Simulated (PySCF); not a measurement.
A series of substituents X on one scaffold: ethyl-X. Isolated molecules, 0 K electronic values unless said otherwise. One relaxed conformer stands for each flexible species; it need not be the lowest. Strings in code marks are SMILES.

Quantity: vertical ionisation energy (energy after one electron is removed minus that of the parent at the parent's geometry), in eV.

A: `CCCl`
B: `CCS` (C–C–S–H torsion 62°)
C: `BCC`
D: `CCN`
E: `CCCC` (C–C–C–C torsion 180°)
F: `CCC=O` (C–C–C–O torsion 124°)

Question: Order them by vertical ionisation energy (energy after one electron is removed minus that of the parent at the parent's geometry) (lowest first) at the level B3LYP/6-31G* // B3LYP-D3(BJ)/def2-TZVP (PySCF).

Answer: D (9.16 eV), B (9.19 eV), F (9.71 eV), A (10.92 eV), C (11.06 eV), E (11.11 eV)
